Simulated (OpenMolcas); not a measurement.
**quartet [BH3]−: a chain of runs**

Aim: a single-point energy (ROHF/3-21G), then a single-point energy (FCI/3-21G) of quartet [BH3]−. 

The results are computed with OpenMolcas 26.06.

## 1. The molecule

[BH3]−: 4 atoms, total charge -1, spin state quartet. As SMILES of the parent species, `[BH3-]`. The coordinates come from a GFN2-xTB relaxation. That shape belongs to the parent species and isn't relaxed for this state.

Bond lengths: B1–H2 1.254 Å, B1–H3 1.254 Å, B1–H4 1.254 Å. Angles: H2–B1–H3 111.5°, H2–B1–H4 111.5°, H3–B1–H4 111.5°.

## 2. The energy at ROHF/3-21G (run 1)

Input file step1.input:

```
* BH3 Hartree-Fock
>>> EXPORT MOLCAS_PRINT=2

&GATEWAY
 BasLib=$CurrDir
 BasisSet
 B.3-21G....
 B1 0.150430 -0.037330 -0.233800 angstrom
 End of Basis
 BasisSet
 H.3-21G....
 H2 0.917080 0.452560 0.628490 angstrom
 H3 -0.279230 -1.161080 0.118390 angstrom
 H4 -0.788270 0.745860 -0.513080 angstrom
 End of Basis

&SEWARD

&SCF
 UHF
 Charge=-1
 Spin=4
 PrOrbitals=1 1

&RASSCF
 FileOrb=$Project.UnaOrb
 Spin=4
 Nactel=3 0 0
 Inactive=3
 Ras2=3
 OutOrbitals=Canonical
 OrbListing=Nothing
```

The basis set 3-21G is read from a file made from the Basis Set Exchange's data (not shown).

Started as:

```sh
export MOLCAS_MEM=1860
pymolcas step1.input > step1.log
```

The log of the run:

```text
--- Start Module: gateway ---
[...]
--- Stop Module: gateway /rc=_RC_ALL_IS_WELL_ ---
[...]
      Basis functions           15
[...]
--- Start Module: scf ---
[...]
       Convergence after  34 Iterations
[...]
::    Total SCF energy                                -25.8245687513
[...]
      Total spin, S                                     1.5028988907
[...]
--- Stop Module: scf /rc=_RC_ALL_IS_WELL_ ---
[...]
--- Start Module: rasscf ---
[...]
      Number of active orbitals                  3
[...]
      Spin quantum number                      1.5
[...]
      Active orbitals                            3
[...]
      Number of CSFs                             1
[...]
      Number of root(s) required                 1
[...]
      Convergence after 13 iterations
[...]
      printout of CI-coefficients larger than  0.05 for root  1
      energy=     -25.822060
      conf/sym  111     Coeff  Weight
             1  uuu   1.00000 1.00000
      Natural orbitals and occupation numbers for root  1
      sym 1:   1.000000   1.000000   1.000000
      ************************************************************************************************************************
      *                                                    Final results                                                     *
[...]
::    RASSCF root number  1 Total energy:    -25.82206011
[...]
      Total electronic charge=    9.000000
      Total            charge=   -1.000000
[...]
      Dipole Moment (debye):
      Origin of the operator (angstrom)=    0.1072   -0.0266   -0.1666
                   X= -1.0122E+00               Y=  6.9589E-01               Z=  1.5046E-01           Total=  1.2375E+00
      Center of Charge (angstrom)
[...]
--- Stop Module: rasscf /rc=_RC_ALL_IS_WELL_ ---
[...]
```

Run time: 3.6 s. Hardware: 1 thread of Intel Xeon Platinum 8259CL at 2.50GHz (Skylake/Cascade Lake), shared host; peak memory 0.37 GiB.

## 3. A single-point energy at FCI/3-21G (run 2)

Input file step2.inp:

```
&GATEWAY
  BasLib = $CurrDir
  BasisSet
  B.3-21G....
  B1 0.150430 -0.037330 -0.233800 angstrom
  End of Basis
  BasisSet
  H.3-21G....
  H2 0.917080 0.452560 0.628490 angstrom
  H3 -0.279230 -1.161080 0.118390 angstrom
  H4 -0.788270 0.745860 -0.513080 angstrom
  End of Basis

&SEWARD

&RASSCF
  FileOrb = $CurrDir/step1.RasOrb
  Spin = 4
  Nactel = 7 0 0
  Inactive = 1
  Ras2 = 14
  CIRoot = 3 3 1
  OrbListing = Nothing
  CIOnly
```

The basis set 3-21G is read from a file made from the Basis Set Exchange's data (not shown).

Started as:

```sh
export MOLCAS_MEM=1860
pymolcas step2.inp > step2.log
```

The log of the run:

```text
--- Start Module: gateway ---
[...]
--- Stop Module: gateway /rc=_RC_ALL_IS_WELL_ ---
--- Start Module: seward ---
[...]
      Basis functions           15
--- Stop Module: seward /rc=_RC_ALL_IS_WELL_ ---
--- Start Module: rasscf ---
[...]
      Number of active orbitals                 14
[...]
      Spin quantum number                      1.5
[...]
      Active orbitals                           14
[...]
      Number of CSFs                        140140
[...]
      Number of root(s) required                 3
[...]
      printout of CI-coefficients larger than  0.05 for root  1
      energy=     -25.900731
      conf/sym  11111111111111     Coeff  Weight
             1  22uuu000000000  -0.60748 0.36903
            12  2u2u0u00000000   0.63636 0.40495
            26  2uuduu00000000  -0.06896 0.00476
            39  uu2udu00000000  -0.06204 0.00385
            85  22uu00u0000000  -0.26658 0.07107
            87  u22u00u0000000  -0.24809 0.06155
[...]
      Natural orbitals and occupation numbers for root  1
      sym 1:   1.915456   1.513390   1.490908   0.994240   0.496675   0.473802   0.078709   0.007950   0.007962   0.006070
               0.005293   0.003764   0.001995   0.003787
      Natural orbitals and occupation numbers for root  2
      sym 1:   1.956228   1.617807   1.351666   0.994474   0.641392   0.365909   0.033366   0.010062   0.008646   0.006244
               0.005364   0.003451   0.001451   0.003942
      Natural orbitals and occupation numbers for root  3
      sym 1:   1.959948   1.348514   1.617177   0.994534   0.028386   0.367815   0.643840   0.008750   0.010719   0.006209
               0.005388   0.001450   0.003867   0.003405
[...]
::    RASSCF root number  1 Total energy:    -25.90073139
::    RASSCF root number  2 Total energy:    -25.89020372
::    RASSCF root number  3 Total energy:    -25.89010442
[...]
      Total electronic charge=    9.000000
      Total            charge=   -1.000000
[...]
      Dipole Moment (debye):
      Origin of the operator (angstrom)=    0.1072   -0.0266   -0.1666
                   X= -5.0014E-01               Y=  4.2419E-01               Z=  3.9472E-01           Total=  7.6543E-01
      Center of Charge (angstrom)
[...]
--- Stop Module: rasscf /rc=_RC_ALL_IS_WELL_ ---
[...]
```

Run time: 13 s. Hardware: 1 thread of Intel Xeon Platinum 8259CL at 2.50GHz (Skylake/Cascade Lake), shared host; peak memory 0.37 GiB.

The roots found:

```tsv
excited state	energy (eV)
1	0.286
2	0.289
```

## 4. Outcome

```
                                                           quantity         value
                                    run 1, ROHF/3-21G: total energy  -25.82206 Eh
                                     run 2, FCI/3-21G: total energy  -25.90073 Eh
run 2, FCI/3-21G: lowest excitation energy within this active space       0.29 eV
```

In words: Mulliken charges (run 1, ROHF/3-21G) run from -0.89 on B1 to +0.01 on H4. For an anion, states without diffuse functions may be basis-held continuum.
